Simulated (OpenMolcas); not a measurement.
# SiH2F2 (SMILES F[SiH2]F), step by step, part 2 of 3

OpenMolcas 26.06. Earlier steps stand in the parts before.

### 5 The energy along one coordinate at SC-NEVPT2(2,2)/ANO-RCC-VDZP (DKH2, pt2 variant SC-NEVPT2) (run 4)

The input, step4.inp:

```
* F2H2Si NEVPT2
>>> EXPORT MOLCAS_PRINT=2
>>> COPY $CurrDir/step2.RasOrb $Project.RasOrb
>>> ForEach K in (1, 2, 3, 4, 5, 6, 7, 8, 9)

&GATEWAY
  Coord
  $CurrDir/point$K.xyz
  Basis
  ANO-RCC-VDZP
  Group
  NoSym

&SEWARD

&RASSCF
  FileOrb
  $Project.RasOrb
  Spin
  1
  Nactel
  2 0 0
  Inactive
  16
  Ras2
  2
  OrbListing
  Nothing

&CASPT2
  SC-NEVPT2
  Frozen
  7
>>> EndDo
```

Command:

```console
$ export MOLCAS_MEM=1860
$ pymolcas step4.inp > step4.log
```

What it wrote:

```text
--- Start Module: gateway ---

                                              &GATEWAY

                       available to each process: 1.9 GB of memory, 1 thread

++    Symmetry information:
      ---------------------

                    Character Table for C1

                             E
                    a        1  x, y, xy, Rz, z, xz, Ry, yz, Rx, I
--

++    Basis set information:
      ----------------------

      Basis set label: F.ANO-RCC...3S2P1D.

      Electronic valence basis set:
      ------------------
      Associated Effective Charge   9.000000 au
      Associated Actual Charge      9.000000 au
      Nuclear Model: Point charge

      Shell  nPrim  nBasis  Cartesian Spherical Contaminant
         s      14       3        X
         p       9       2        X
         d       4       1                 X

      Basis set label: SI.ANO-RCC...4S3P1D.

      Electronic valence basis set:
      ------------------
      Associated Effective Charge  14.000000 au
      Associated Actual Charge     14.000000 au
      Nuclear Model: Point charge

      Shell  nPrim  nBasis  Cartesian Spherical Contaminant
         s      17       4        X
         p      12       3        X
         d       5       1                 X

      Basis set label: F.ANO-RCC...3S2P1D.

      Electronic valence basis set:
      ------------------
      Associated Effective Charge   9.000000 au
      Associated Actual Charge      9.000000 au
      Nuclear Model: Point charge

      Shell  nPrim  nBasis  Cartesian Spherical Contaminant
         s      14       3        X
         p       9       2        X
         d       4       1                 X

      Basis set label: H.ANO-RCC...2S1P.

      Electronic valence basis set:
      ------------------
      Associated Effective Charge   1.000000 au
      Associated Actual Charge      1.000000 au
      Nuclear Model: Point charge

      Shell  nPrim  nBasis  Cartesian Spherical Contaminant
         s       8       2        X
         p       4       1        X
--

++    Molecular structure info:
      -------------------------

                    ************************************************
                    **** Cartesian Coordinates / bohr, angstrom ****
                    ************************************************

     Center  Label                x              y              z                     x              y              z
        1      F1              -2.149667       0.801890       1.714877             -1.137555       0.424342       0.907474
        2      SI2             -0.120498      -0.216181      -0.240630             -0.063765      -0.114398      -0.127336
        3      F3               2.247045      -1.198933       1.310835              1.189085      -0.634448       0.693664
        4      H4              -1.115827      -2.151907      -1.485892             -0.590470      -1.138740      -0.786300
        5      H5               0.696411       1.904508      -1.852869              0.368525       1.007822      -0.980496

                    ***************************************
                    *    InterNuclear Distances / bohr    *
                    ***************************************

               1 F1            2 SI2           3 F3            4 H4            5 H5
    1 F1       0.000000
    2 SI2      2.996332        0.000000
    3 F3       4.847435        2.996349        0.000000
    4 H4       4.476457        2.507666        4.476466        0.000000
    5 H5       4.695183        2.786391        4.695192        4.457956        0.000000

                    *******************************************
                    *    InterNuclear Distances / angstrom    *
                    *******************************************

               1 F1            2 SI2           3 F3            4 H4            5 H5
    1 F1       0.000000
    2 SI2      1.585591        0.000000
    3 F3       2.565152        1.585600        0.000000
    4 H4       2.368839        1.327000        2.368844        0.000000
    5 H5       2.484584        1.474495        2.484589        2.359049        0.000000

                    **************************************
                    *    Valence Bond Angles / degree    *
                    **************************************
                          Atom centers                 Phi
                      1 F1       2 SI2      3 F3       107.98
                      1 F1       2 SI2      4 H4       108.52
                      1 F1       2 SI2      5 H5       108.52
                      3 F3       2 SI2      4 H4       108.52
                      3 F3       2 SI2      5 H5       108.52
                      4 H4       2 SI2      5 H5       114.62
--

            Nuclear Potential Energy            119.49882621 au

--- Stop Module: gateway /rc=_RC_ALL_IS_WELL_ ---

--- Start Module: seward ---

                                              &SEWARD

                       available to each process: 1.9 GB of memory, 1 thread

[... 120 lines left out ...]
                                         RASSCF iterations: Energy and convergence statistics
[... 22 lines left out ...]
      conf/sym  11     Coeff  Weight
[... 24 lines left out ...]
      Final state energy(ies):
[... 88 lines left out ...]
      Spin density orbitals for root   1 are written to the SPDORB.1 file
[... 93 lines left out ...]
      Reference energy:        -489.9585244892
[... 16 lines left out ...]
      Total energy:            -490.4269590906
[... 283 lines left out ...]
      Convergence after 11 iterations
[... 16 lines left out ...]
      Natural orbitals and occupation numbers for root  1
[... 23 lines left out ...]
::    RASSCF root number  1 Total energy:   -489.96976690
[... 97 lines left out ...]
 ###    WARNING: User changed nr of frozen orbitals.                         ###
[... 84 lines left out ...]
      Total energy:            -490.4380322836
[... 15 lines left out ...]
      Reference weight:           0.89275
[... 286 lines left out ...]
      Note: transformation to natural orbitals
[... 12 lines left out ...]
      *                                                    Final results                                                     *
[... 20 lines left out ...]
      Von Neumann Entropy (Root   1) =  0.10148
[... 142 lines left out ...]
      Imaginary shift                            0.00
[... 40 lines left out ...]
      Reference weight:           0.89229
[... 27 lines left out ...]
::    SC-NEVPT2 Root  1     Total energy:   -490.43278309
[... 275 lines left out ...]
      printout of CI-coefficients larger than  0.05 for root  1
[... 12 lines left out ...]
++    Final optimization conditions:
[... 46 lines left out ...]
      Dipole Moment (debye):
[... 131 lines left out ...]
 Compute H0 matrices for state    1
[... 29 lines left out ...]
  FINAL SC-NEVPT2 RESULT:
[... 206 lines left out ...]
      Nuclear repulsion energy =  116.44245502
[... 90 lines left out ...]
      energy=    -489.907535
[... 15 lines left out ...]
      RASSCF energy for state  1                   -489.90753475
[... 95 lines left out ...]
      Natural orbitals for root   1 are written to the RASORB.1 file
[... 92 lines left out ...]
  FINAL PC-NEVPT2 RESULT:
[... 15 lines left out ...]
      Reference energy:        -489.9075347518
[... 273 lines left out ...]
                                         RASSCF iterations: Energy and convergence statistics
[... 22 lines left out ...]
      conf/sym  11     Coeff  Weight
[... 24 lines left out ...]
      Final state energy(ies):
[... 86 lines left out ...]
      Spin density orbitals for root   1 are written to the SPDORB.1 file
[... 93 lines left out ...]
      Reference energy:        -489.8697720571
[... 16 lines left out ...]
      Total energy:            -490.3363460292
[... 280 lines left out ...]
      Convergence after  9 iterations
[... 16 lines left out ...]
      Natural orbitals and occupation numbers for root  1
[... 23 lines left out ...]
::    RASSCF root number  1 Total energy:   -489.84211776
[... 95 lines left out ...]
 ###    WARNING: User changed nr of frozen orbitals.                         ###
[... 84 lines left out ...]
      Total energy:            -490.3075427137
[... 15 lines left out ...]
      Reference weight:           0.89068
[... 286 lines left out ...]
      Note: transformation to natural orbitals
[... 12 lines left out ...]
      *                                                    Final results                                                     *
[... 20 lines left out ...]
      Von Neumann Entropy (Root   1) =  0.92760
[... 140 lines left out ...]
      Imaginary shift                            0.00
[... 40 lines left out ...]
      Reference weight:           0.89085
[... 27 lines left out ...]
::    SC-NEVPT2 Root  1     Total energy:   -490.29233159
[... 277 lines left out ...]
      printout of CI-coefficients larger than  0.05 for root  1
[... 12 lines left out ...]
++    Final optimization conditions:
[... 46 lines left out ...]
      Dipole Moment (debye):
[... 11 lines left out ...]
      LoProp population analysis for root number:  1
      -----------------------------------------------

++    LoProp analysis:
      ----------------

++    Static properties:
      ------------------

      LoProp Charges per center

                   F1       SI2      F3       H4       H5
      Nuclear      9.0000  14.0000   9.0000   1.0000   1.0000
      Electronic  -9.5343 -12.7981  -9.5343  -1.0010  -1.1324

      Total       -0.5343   1.2019  -0.5343  -0.0010  -0.1324
--

      Natural Bond Order analysis for root number:  1

++    Natural Bond Order analysis
      ---------------------------
      Based on LoProp computed density
      -------------------------------------------------------------------------------------
      Atom A       Atom B       Bond Order
      -------------------------------------------------------------------------------------
      NBO located      1.000 non-bonded electrons on atom F1
      NBO located      1.011 non-bonded electrons on atom F1
      NBO located      0.993 non-bonded electrons on atom SI2
      NBO located      1.000 non-bonded electrons on atom SI2
      NBO located      1.000 non-bonded electrons on atom SI2
      NBO located      0.997 non-bonded electrons on atom SI2
      NBO located      0.998 non-bonded electrons on atom SI2
      NBO located      1.000 non-bonded electrons on atom F3
      NBO located      1.004 non-bonded electrons on atom F3
      The remaining    8.765 electrons are to be considered as diffuse
--

--

      Average orbitals are written to the RASORB file
      Natural orbitals for root   1 are written to the RASORB.1 file
      Spin density orbitals for root   1 are written to the SPDORB.1 file

--- Stop Module: rasscf /rc=_RC_ALL_IS_WELL_ ---
--- Module rasscf spent 1 second ---

--- Start Module: caspt2 ---

                                              &CASPT2

                       available to each process: 1.9 GB of memory, 1 thread

 ###############################################################################
 ###    WARNING: User changed nr of frozen orbitals.                         ###
 ###############################################################################

++    Wave function specifications:
      -----------------------------

      Number of closed shell electrons          18
      Number of electrons in active shells       2
      Max number of holes in RAS1 space          0
      Max number of electrons in RAS3 space      0
      Number of inactive orbitals                9
      Number of active orbitals                  2
      Number of secondary orbitals              38
      Spin quantum number                      0.0
      State symmetry                             1
      Number of CSFs                             3
      Number of CASSCF root(s) available         1
      NEVPT2 state passed to geometry opt.       1
      A file JOBMIX will be created
      This is a CASSCF or RASSCF reference function
--

++    Orbital specifications:
      -----------------------

      Symmetry species                           1
                                                 a
      Frozen orbitals                            7
      Inactive orbitals                          9
      Active orbitals                            2
      Secondary orbitals                        38
      Deleted orbitals                           0
      Number of basis functions                 56
--

++    NEVPT2 specifications:
      ----------------------

      Type of calculation                        SS-NEVPT2
      Internal contraction for energies          partially and strongly contracted
                                                 (PC-NEVPT2 and SC-NEVPT2)
      Denominator threshold for SC-NEVPT2        1.00E-09
      Fock operator                              state-specific
      0th-order Hamiltonian                      DYALL
      IPEA shift                                 0.00
      Real shift                                 0.00
      Imaginary shift                            0.00
      The input orbitals will be transformed to quasi-canonical
--

--------------------------------------------------------------------------------
 Estimated memory requirements:
  POLY3 :                   250070
  RHS:                      288147
  SIGMA :                   316690
  PRPCTL:                        0
 Available workspace:    232489168

++ NEVPT2 computation for group   1

********************************************************************************
 Multi-State initialization phase begins for group   1
--------------------------------------------------------------------------------
********************************************************************************
 Compute H0 matrices for state    1
--------------------------------------------------------------------------------
--------------------------------------------------------------------------------
 H0 matrices have been computed.

********************************************************************************
  NEVPT2 EQUATION SOLUTION
--------------------------------------------------------------------------------

  Total nr of NEVPT2 parameters:
   Before reduction:       97010
   After  reduction:       93049

 Variance of |WF0>:       2.1788991658
-----------------------------------------------------------------------------------------------------------------------------

  FINAL PC-NEVPT2 RESULT:

      Reference energy:        -489.8241061067
      E2 (Non-variational):      -0.4638700403
      E2 (Variational):          -0.4638700403
      Total energy:            -490.2879761470
      Residual norm:              0.0000000000
      Reference weight:           0.89096

      Contributions to the PC-NEVPT2 correlation energy
      Active & Virtual Only:         -0.0000414684
      One Inactive Excited:          -0.0173514113
      Two Inactive Excited:          -0.4464771606

  FINAL SC-NEVPT2 RESULT:

      Reference energy:        -489.8241061067
      E2 (Non-variational):      -0.4638670741
      E2 (Variational):          -0.4638670741
      Total energy:            -490.2879731808
      Residual norm:              0.0000000000
      Reference weight:           0.89097

      Contributions to the SC-NEVPT2 correlation energy
      Active & Virtual only:         -0.0000414728
      One Inactive Excited:          -0.0173486028
      Two Inactive Excited:          -0.4464769985

   (Skip denominator check etc. with SC-NEVPT2 wavefunction)

   (Skipping property calculation,
    use PROP keyword to activate)
--

  Total SC-NEVPT2 energies:
::    SC-NEVPT2 Root  1     Total energy:   -490.28797318

  A NEW JOBIPH FILE NAMED 'JOBMIX' IS PREPARED.
********************************************************************************
--- Stop Module: caspt2 /rc=_RC_ALL_IS_WELL_ ---

>>> END FOREACH

.##################.
.# Happy landing! #.
.##################.

    Timing: Wall=44.66 User=37.33 System=6.24
```

It took 45 s on 1 thread of Arm Neoverse V1, shared host; peak memory 0.39 GiB.

The scan, from its lowest point:

```
H4–Si2 (Å)  energy (kJ/mol)
     1.327             29.0
     1.474              0.0
     1.622             13.8
     1.843             71.3
     2.138            165.6
     2.507            267.0
     2.949            342.6
     3.539            382.5
     4.423            394.0
```

[end of part 2 of 3]
